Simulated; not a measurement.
Species: C$_{2}$H$_{3}$F, charge 0, singlet. C2H3F (fluoroethene, SMILES C(F)=C).
B3LYP-D3(BJ)/def2-TZVP minimum from the program:
```
C
C 1 1.3174
F 1 1.3475 2 122.16
H 2 1.0798 1 119.40 3 180.00
H 2 1.0810 4 119.01 1 180.00
H 1 1.0823 2 126.09 4 0.00
```

Total energies in hartree. UHF or UKS for unpaired electrons; spin-orbit terms are left out. Cores are frozen in correlated methods. No relativity. For partners of very few electrons the exact lower level stands in for a higher one.

```csv
species,HF/cc-pVTZ,CCSD(T)/cc-pVTZ,HF/cc-pVQZ,CCSD(T)/cc-pVQZ,CCSD(T)/cc-pVDZ,CCSDT(Q)/cc-pVDZ
"1: C2H3F (fluoroethene, SMILES C=CF)",-176.95362,-177.57071,-176.96725,-177.62568,-177.38740,-177.38921
2: C (triplet),-37.69157,-37.78076,-37.69331,-37.78654,-37.76038,-37.76071
3: F (doublet),-99.40552,-99.62036,-99.41377,-99.65026,-99.52757,-99.52776
4: H (doublet),-0.49981,-0.49981,-0.49995,-0.49995,-0.49928,-0.49928
```

Question: Work out the enthalpy of formation at 298 K (by atomisation, with harmonic B3LYP-D3(BJ) thermal terms and the atoms' measured values of the G2/97 table; no spin-orbit terms) in kJ/mol: take Hartree-Fock from cc-pVQZ, extrapolate the CCSD(T) correlation energy as X^-3 (X = 3, 4), and add CCSDT(Q) - CCSD(T) in cc-pVDZ. The further terms named in the bracket sum to +0.85895 hartree. 1 hartree = 2625.5 kJ/mol.

Answer: 
Species 1: correlation (64·(-0.65843) - 27·(-0.61709))/37 = -0.68860; step -0.00181; E1 = -176.96725 + (-0.68860) + (-0.00181) = -177.65766
Species 2: correlation (64·(-0.09323) - 27·(-0.08919))/37 = -0.09618; step -0.00033; E2 = -37.69331 + (-0.09618) + (-0.00033) = -37.78982
Species 3: correlation (64·(-0.23649) - 27·(-0.21484))/37 = -0.25229; step -0.00019; E3 = -99.41377 + (-0.25229) + (-0.00019) = -99.66625
Species 4: correlation (64·(0.00000) - 27·(0.00000))/37 = 0.00000; step +0.00000; E4 = -0.49995 + (0.00000) + (+0.00000) = -0.49995
+1·E1 -2·E2 -1·E3 -3·E4 +0.85895 = -0.05297 hartree = -139.1 kJ/mol. Measured: -34.1 kcal/mol, -142.5 kJ/mol (Active Thermochemical Tables 1.112 (ions: stationary electron), as tabulated in the package chemicals); atomic spin-orbit terms, which the calculations lack, would raise the computed values. The composite differs from it by +3.4 kJ/mol; core, relativistic and spin-orbit terms are not in it.
